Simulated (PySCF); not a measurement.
Question: Give a PBE0-D3(BJ)/def2-SVP geometry of InChI=1S/C6H10/c1-3-5-6-4-2/h5H,1,4,6H2,2H3.

Answer: 
```xyz
16
C6H10 angstrom
C      3.2863    0.1760   -0.1771
C      2.1880   -0.0662    0.4921
C      1.0847   -0.2983    1.1594
C     -0.2474    0.3398    0.8793
C     -1.2959   -0.6626    0.3995
C     -2.6561   -0.0289    0.1565
H      3.9828    0.9623    0.1339
H      3.5475   -0.4029   -1.0696
H      1.1231   -1.0361    1.9730
H     -0.6122    0.8269    1.8019
H     -0.1240    1.1398    0.1318
H     -0.9308   -1.1432   -0.5238
H     -1.3885   -1.4738    1.1427
H     -3.3887   -0.7687   -0.1999
H     -3.0591    0.4215    1.0778
H     -2.5955    0.7699   -0.6000
```

Any rigid rotation of these coordinates is as good. Atoms count from 1 in this order. The C–C distances run from 1.309 Å (C1=C2, drawn double) to 1.528 Å (C4–C5, drawn single), a spread of 0.219 Å.

Bonds between heavy atoms (Å): C1=C2 1.309, C2=C3 1.310, C3–C4 1.503, C4–C5 1.528, C5–C6 1.520.

Theory: PBE0-D3(BJ)/def2-SVP geometry optimisation, gas phase (PySCF).

Point group: C1 (no symmetry element, even within 0.4 Å). PBE0-D3(BJ)/def2-SVP frequencies: not computed here. The numbers are those of one conformer (C2–C3–C4–C5 114°, C3–C4–C5–C6 178°).

Run time: the PBE0-D3(BJ)/def2-SVP geometry optimisation behind this (16 atoms in its input) took 23 s of wall time on one thread (processor not recorded).
